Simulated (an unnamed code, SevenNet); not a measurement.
1T (CdI2-type) TaS2 (undistorted form, which takes a superstructure on cooling): properties by level of theory

```json
[
 {"level (code)": "SevenNet-l3i5", "equilibrium lattice constant a (Å)": "?", "c axis length (Å)": "6.715"},
 {"level (code)": "PBEsol-D3(BJ) (unnamed code)", "equilibrium lattice constant a (Å)": "3.275", "c axis length (Å)": "5.590"},
 {"level (code)": "HSE06-D3(BJ) (unnamed code)", "equilibrium lattice constant a (Å)": "?", "c axis length (Å)": "5.694"},
 {"level (code)": "PBE0-D4 (unnamed code)", "equilibrium lattice constant a (Å)": "3.325", "c axis length (Å)": "?"}
]
```

Task: Some entries are withheld; supply them.

Result: 
- SevenNet-l3i5, equilibrium lattice constant a (Å): 3.376
- HSE06-D3(BJ) (unnamed code), equilibrium lattice constant a (Å): 3.302
- PBE0-D4 (unnamed code), c axis length (Å): 5.884

Caveats: exact exchange on metals is sensitive to the k mesh and can open a false gap (HSE06-D3(BJ), PBE0-D4); the potential was trained on PBE and PBE+U data, which lack dispersion, so its layers lie further apart than in the dispersion-corrected rows (SevenNet-l3i5); the run warned that the count of filled bands differs between k points (HSE06-D3(BJ), PBE0-D4). The unnamed code's density-functional and Hartree–Fock values are scalar-relativistic unless marked +SOC, with PAW data made under PBE.

Computed values are for the static lattice.
